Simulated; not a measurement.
Input:

Input:
```yaml
crystal:
  periodic: [false, false, false]
  atoms:
    - {symbol: C, position_ang: [-0.25707630, 0.17154252, -0.00050422]}
    - {symbol: O, position_ang: [0.25831869, 1.29780427, -0.01294596]}
    - {symbol: O, position_ang: [-1.33002752, -0.37085156, 0.00890574]}
    - {symbol: C, position_ang: [1.05465506, -0.86855523, 0.00357654]}
    - {symbol: H, position_ang: [1.99464496, -0.33387121, -0.00521180]}
    - {symbol: H, position_ang: [0.90052178, -1.44156834, 0.91320689]}
    - {symbol: H, position_ang: [0.89303133, -1.45810589, -0.89410728]}
basis:
  gaussian:
    orbitals: cc-pVDZ
magnetization: {spin_polarized: true, initial_magnetization: 1}
correlation: {method: ccsd_t, electrons: outside_noble_gas}
```

**Question.** Predict the final energy.

**Answer.** -227.83025 Eh (CCSD(T)/cc-pVDZ). The basis has 71 functions.

It need not be the lowest isomer of its formula.
